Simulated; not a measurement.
The input, for the program:

```yaml
crystal:
  periodic: [false, false, false]
  atoms:
    - {symbol: W, position_ang: [0.000000, 0.000000, 0.000000]}
    - {symbol: N, position_ang: [0.000000, 0.000000, 1.843600]}
basis:
  gaussian: {orbitals: def2-SVP}
total_charge: 1
magnetization: {spin_polarized: true, initial_magnetization: 6}
hamiltonian: {xc: {name: PBE}}
correlation: {method: rpa, electrons: outside_noble_gas}
```

```sh
$ dft run in.yaml --threads 1 --pin off --events-out ev --progress --plain --max-ram 2393MiB
```

Output:

```
457 factors; integrals over basis functions are off by at most 1.2e-3 eV
mean field evaluation 1: about -3287.6039 eV, gradient 3.9e1 eV
mean field evaluation 2: about -3287.6001 eV, gradient 3.9e1 eV
mean field evaluation 4: about -3296.1116 eV, gradient 1.5e1 eV
mean field evaluation 8: about -3297.5867 eV, gradient 1.6e0 eV
mean field evaluation 16: about -3297.5969 eV, gradient 2.5e-3 eV
mean field evaluation 32: about -3296.0374 eV, gradient 6.3e-2 eV
mean field evaluation 64: about -3297.5966 eV, gradient 9.2e-2 eV
mean field evaluation 96: about -3297.5967 eV, gradient 3.1e-2 eV
mean field evaluation 128: about -3297.5857 eV, gradient 3.6e-1 eV
mean field evaluation 160: about -3297.5943 eV, gradient 8.4e-2 eV
mean field -3297.59686187 eV, -121.1844494823 hartree, gradient 4.5e-7 eV, S^2 12.003621; 13 other end points of the search recorded, 0 dependent functions left out
5 core orbitals not correlated: weight in the atoms' cores, before any rotation towards them, 0.996 or more for the frozen orbitals, at most 0.003 for the correlated occupied ones
reference -3274.84577944 eV, -120.3483626243 hartree; 8, 2 occupied and 33, 39 virtual orbitals, 457 factors
Total energy: -3283.73230057 eV, -120.6749362522 hartree
```

Ran on 1 thread of Arm Neoverse V1, shared host: 16 s wall, 0.15 GiB peak host memory.
